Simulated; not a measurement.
A run for the program: R-wB97X-V/def2-TZVPPD on CH3Cl (SMILES CCl) with ghost functions, monomers drawn apart or pushed together. Files ending in .json are basis or fitting sets from the Basis Set Exchange.

Input:
```yaml
crystal:
  periodic: [false, false, false]
  atoms:
    - {symbol: C, position_ang: [-0.25325064, -0.80261270, 3.21219355]}
    - {symbol: Cl, position_ang: [-0.20414841, 0.99456353, 3.18224181]}
    - {symbol: H, position_ang: [0.50714842, -1.14804543, 3.90554732]}
    - {symbol: H, position_ang: [-1.24194497, -1.10612016, 3.54187710]}
    - {symbol: H, position_ang: [-0.05309751, -1.16327918, 2.20775877]}
basis:
  gaussian:
    orbitals: def2-TZVPPD.json
    ghost_atoms:
      - {symbol: C, position_ang: [0.41051972, 0.07596698, 0.03502410]}
      - {symbol: C, position_ang: [0.55043701, -0.81996688, -0.74703761]}
      - {symbol: H, position_ang: [0.28303593, 0.85982101, 0.74464672]}
      - {symbol: H, position_ang: [0.67620536, -1.60768192, -1.44911977]}
hamiltonian:
  xc: {name: wB97X-V}
scf: {lower_state_search: off}
```

Program output:

```
WARN dft: RAYON_NUM_THREADS=1 ignored (pool sized by the plan → 1); use --threads N
Functional definition: wB97X-V
these checks for a lower state are left out or cut short: stability, starts, cluster_reference, orbital_swaps, neighbouring_geometries, increment
integrals: 0.20 GiB planned
1094 factors; their error is unknown
integrals: 0.24 GiB planned
323 factors; integrals over basis functions are off by at most 4.0e-5 eV
mean field: 1.58 GiB planned
mean field evaluation 1: about -13606.4819 eV, gradient 1.9e1 eV
mean field evaluation 2: about -13606.9895 eV, gradient 1.1e1 eV
mean field evaluation 4: about -13607.2722 eV, gradient 5.3e-1 eV
mean field evaluation 8: about -13607.2877 eV, gradient 1.8e-2 eV
mean field -13607.28774599 eV, -500.0586013144 hartree, gradient 2.6e-6 eV, S^2 0.000000; 0 other end points of the search recorded, 0 dependent functions left out
reference -13607.28774356 eV, -500.0586012249 hartree; 13, 13 occupied and 234, 234 virtual orbitals, 1094 factors
Total energy: -13607.28774356 eV, -500.0586012249 hartree
Checks for a lower state left out: stability, starts, cluster_reference, orbital_swaps, neighbouring_geometries, increment
```

The calculation finished and met its thresholds.

Cost: about 8 core-seconds (a rough figure).
